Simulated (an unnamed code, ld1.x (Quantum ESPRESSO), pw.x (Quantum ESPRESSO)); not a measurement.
**From atom to crystal: RRKJ potential for lithium**

ld1.x (Quantum ESPRESSO) 7.5 input, shortened:

```
&input
   title='Li', zed=3., rel=1, dft='PW', iswitch=3,
   config='[He] 2s1 2p0 3d-2'
 /
 &inputp
   pseudotype=2, tm=.false., rho0=0.005, lloc=-2, rcloc=2.70,
   nlcc=.false.
 /
3
2S  1  0   1.00   0.00  3.00  3.00  0.0
2P  2  1   0.00   0.00  4.20  4.20  0.0
3D  3  2  -2.00   0.50  3.20  3.20  0.0
 &test
   configts(1)='2s1 2p0'
 /
```

Crystal test: fcc Li in pw.x 7.5, no spin, 13³ k-points, Fermi–Dirac smearing 0.01 Ry, cutoffs 35/140 Ry. The reference is all-electron LAPW (unnamed code) with the same functional, mesh and smearing; V0 and B0 come from Birch–Murnaghan fits to the pressures at five volumes. Errors are pseudo minus all-electron; Δ is the rms difference of the E(V) curves that follow from these fits, minima aligned, over ±6 % about the mean V0. Mesh and smearing are coarse, so the numbers serve the comparison and aren't converged zero-temperature values; the lattice is a test structure that the element need not adopt.

| V (Å³/atom) | P all-electron (GPa) | P pseudo (GPa) |
| --- | --- | --- |
| 18.111 | 0.78 | -1.25 |
| 18.587 | 0.35 | -1.49 |
| 19.064 | -0.04 | -1.72 |
| 19.541 | -0.39 | -1.92 |
| 20.017 | -0.70 | -2.09 |

All-electron: a0 = 4.237 Å (V0 = 19.01 Å³/atom), B0 = 14.9 GPa.

Pseudopotential: mean pressure error (GPa): -1.69. The pressure does not cross zero within the volumes sampled, so no fit is given. The largest radius (4.20 bohr) exceeds half the bond length (2.83 bohr), so the spheres overlap, which is one possible source of error among others. This is a poor potential for the solid. 

**Question.** At the middle volume, how do free energy and pressure move when the wave cutoff is lowered (ecutrho kept at four times it)?

**Answer.**

```tsv
cutoff (Ry)	shift of F (meV/atom)	shift of P (GPa)
16	+2.2	-0.11
21	+0.1	-0.00
28	+0.0	-0.00
```

The run at the middle volume (84 k-points, 6 iterations) took about 3.6 s on one core of a shared host (Neoverse-V1, 32 threads, 247 GiB, load 27).
